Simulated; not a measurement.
# BHLYP/cc-pVDZ run of C5H8 (spiropentane)

What is the vertical ionisation energy of C5H8 (spiropentane) at BHLYP/cc-pVDZ? 

Program for the calculation: unnamed code.

24 further runs of the same task are left out: 24 set aside as unsound or not needed. Runs told in other sessions of the task aren't counted.

## 1. The system as given

C5H8: 13 atoms, total charge 0, spin state singlet. As SMILES, `C1CC12CC2`. Geometry: relaxed at PBE0-D4/def2-TZVP.

Bond lengths: C1–C2 1.518 Å, C1–C3 1.473 Å, C2–C3 1.473 Å, C3–C4 1.473 Å, C3–C5 1.473 Å, C4–C5 1.518 Å, C1–H6 1.084 Å, C1–H7 1.084 Å, C2–H8 1.084 Å, C2–H9 1.084 Å, C4–H10 1.084 Å, C4–H11 1.084 Å, C5–H12 1.084 Å, C5–H13 1.084 Å. Some angles: C1–C2–C3 59.0°, C2–C1–C3 59.0°, C1–C3–C2 62.0°, C1–C3–C4 137.3°, C1–C3–C5 137.3°, C2–C3–C4 137.3°, C2–C3–C5 137.3°, C4–C3–C5 62.0°, C3–C4–C5 59.0°, C3–C5–C4 59.0°.

## 2. The energy at BHLYP/cc-pVDZ

Contents of job.yaml:

```yaml
basis:
  gaussian:
    orbitals: cc-pVDZ
crystal:
  periodic: [false, false, false]
  atoms:
    - {symbol: C, position_ang: [-0.628060, 0.286420, 1.300910]}
    - {symbol: C, position_ang: [-1.017930, -0.940960, 0.497180]}
    - {symbol: C, position_ang: [0.000000, 0.000020, 0.000010]}
    - {symbol: C, position_ang: [1.364390, -0.073670, -0.549380]}
    - {symbol: C, position_ang: [0.281610, 0.728210, -1.248690]}
    - {symbol: H, position_ang: [-0.044530, 0.131660, 2.201560]}
    - {symbol: H, position_ang: [-1.346770, 1.096080, 1.360470]}
    - {symbol: H, position_ang: [-1.994280, -0.942410, 0.025600]}
    - {symbol: H, position_ang: [-0.692030, -1.906820, 0.866690]}
    - {symbol: H, position_ang: [1.684080, -0.998620, -1.016190]}
    - {symbol: H, position_ang: [2.153040, 0.477550, -0.049550]}
    - {symbol: H, position_ang: [-0.114270, 0.333180, -2.177600]}
    - {symbol: H, position_ang: [0.354750, 1.809360, -1.211000]}
hamiltonian:
  xc: {name: BHLYP}
accuracy: high
output: {orbitals: {seedname: orbitals}}
```

Started as:

```
$ dft run job.yaml --threads 1 --pin off --max-ram 3480MiB --events-out events.jsonl --progress --plain --runs-dir runs
```

The log of the run:

```text
Warning: RAYON_NUM_THREADS=1 ignored (pool sized by the plan → 1); use --threads N
Functional definition: BHLYP
  name "BHLYP"
  parameter a = 0.5
  exchange = (1 - a)*b88_x + a*exact_x
  correlation = lyp_c
2686 factors; integrals over basis functions are off by at most 3.4e-9 eV
mean field evaluation 1: about -5304.7098 eV, gradient 4.4e1 eV
mean field evaluation 2: about -5306.1776 eV, gradient 3.7e1 eV
mean field evaluation 4: about -5309.6316 eV, gradient 1.8e0 eV
mean field evaluation 8: about -5310.2791 eV, gradient 1.5e-1 eV
mean field evaluation 16: about -5310.2792 eV, gradient 2.2e-5 eV
mean field -5310.27922557 eV, -195.1491621033 hartree, gradient 4.4e-8 eV, S^2 0.000000; 0 other end points of the search recorded, 0 dependent functions left out
reference -5310.27925555 eV, -195.1491632049 hartree; 19, 19 occupied and 91, 91 virtual orbitals, 2686 factors
Total energy: -5310.27925555 eV, -195.1491632049 hartree
```

Wall time 12 s (1 thread of Arm Neoverse V2, shared host); peak memory 0.43 GiB.

## 3. The doublet cation at the same level

Contents of input.yaml:

```yaml
crystal:
  periodic: [false, false, false]
  atoms:
    - {symbol: C, position_ang: [-0.628060, 0.286420, 1.300910]}
    - {symbol: C, position_ang: [-1.017930, -0.940960, 0.497180]}
    - {symbol: C, position_ang: [0.000000, 0.000020, 0.000010]}
    - {symbol: C, position_ang: [1.364390, -0.073670, -0.549380]}
    - {symbol: C, position_ang: [0.281610, 0.728210, -1.248690]}
    - {symbol: H, position_ang: [-0.044530, 0.131660, 2.201560]}
    - {symbol: H, position_ang: [-1.346770, 1.096080, 1.360470]}
    - {symbol: H, position_ang: [-1.994280, -0.942410, 0.025600]}
    - {symbol: H, position_ang: [-0.692030, -1.906820, 0.866690]}
    - {symbol: H, position_ang: [1.684080, -0.998620, -1.016190]}
    - {symbol: H, position_ang: [2.153040, 0.477550, -0.049550]}
    - {symbol: H, position_ang: [-0.114270, 0.333180, -2.177600]}
    - {symbol: H, position_ang: [0.354750, 1.809360, -1.211000]}
basis:
  gaussian: {orbitals: cc-pVDZ}
total_charge: 1
magnetization: {spin_polarized: true, initial_magnetization: 1}
hamiltonian: {xc: {name: BHLYP}}
accuracy: high
output: {orbitals: {seedname: orbitals}}
```

Started as:

```
$ dft run input.yaml --threads 1 --pin off --max-ram 3480MiB --events-out events.jsonl --progress --plain --runs-dir runs
```

The log of the run:

```text
Warning: RAYON_NUM_THREADS=1 ignored (pool sized by the plan → 1); use --threads N
Functional definition: BHLYP
  name "BHLYP"
  parameter a = 0.5
  exchange = (1 - a)*b88_x + a*exact_x
  correlation = lyp_c
2685 factors; integrals over basis functions are off by at most 3.4e-9 eV
mean field evaluation 1: about -5293.5423 eV, gradient 3.6e1 eV
mean field evaluation 2: about -5295.7329 eV, gradient 3.0e1 eV
mean field evaluation 4: about -5300.2992 eV, gradient 1.4e0 eV
mean field evaluation 8: about -5300.4277 eV, gradient 3.8e-2 eV
mean field evaluation 16: about -5300.4277 eV, gradient 2.6e-4 eV
mean field evaluation 32: about -5300.4277 eV, gradient 3.6e-8 eV
mean field -5300.42770747 eV, -194.7871254907 hartree, gradient 3.7e-8 eV, S^2 0.760751; 2 other end points of the search recorded, 0 dependent functions left out
reference -5300.42773579 eV, -194.7871265314 hartree; 19, 18 occupied and 91, 92 virtual orbitals, 2685 factors
Total energy: -5300.42773579 eV, -194.7871265314 hartree
```

Run time: 23 s. Hardware: 1 thread of Arm Neoverse V2, shared host; peak memory 0.57 GiB.

## 4. Summary of results

At BHLYP/cc-pVDZ:

```
                                          quantity          value
                        singlet C5H8: total energy  -195.14916 Eh
                         singlet C5H8: HOMO energy       -8.81 eV
                         singlet C5H8: LUMO energy        3.12 eV
                       singlet C5H8: HOMO–LUMO gap       11.93 eV
                      doublet cation: total energy  -194.78713 Eh
doublet cation: HOMO energy (highest over α and β)      -15.63 eV
 doublet cation: LUMO energy (lowest over α and β)      -10.91 eV
                              doublet cation: ⟨S²⟩          0.761
vertical ionisation energy (to the doublet cation)       9.852 eV
```

**Reading.** The vertical ionisation energy comes to 9.85 eV (227 kcal/mol). −ε(HOMO) before ionisation, 8.81 eV, is 1.04 eV below this ionisation energy.
